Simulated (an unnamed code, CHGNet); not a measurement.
Tetragonal perovskite KNbO₃ (high-temperature phase): properties by level of theory

```tsv
level (code)	lattice constant a (Å)	c axis length (Å)
CHGNet-r²SCAN	4.011	[?]
LDA (unnamed code)	[?]	[?]
PBE (unnamed code)	3.992	[?]
PBEsol (unnamed code)	3.970	[?]
r²SCAN0 (unnamed code)	3.946	[?]
```

Complete the blanks.


- CHGNet-r²SCAN, c axis length (Å): 4.118
- LDA (unnamed code), lattice constant a (Å): 3.943
- LDA (unnamed code), c axis length (Å): 3.995
- PBE (unnamed code), c axis length (Å): 4.230
- PBEsol (unnamed code), c axis length (Å): 4.067
- r²SCAN0 (unnamed code), c axis length (Å): 4.085

Caveats: the relaxation could not lower the start's symmetry, so the cell can be a saddle point above a distorted one (all levels). The unnamed code's density-functional and Hartree–Fock values are scalar-relativistic unless marked +SOC, with PAW data made under PBE.

Static lattice: no zero-point or thermal effects.
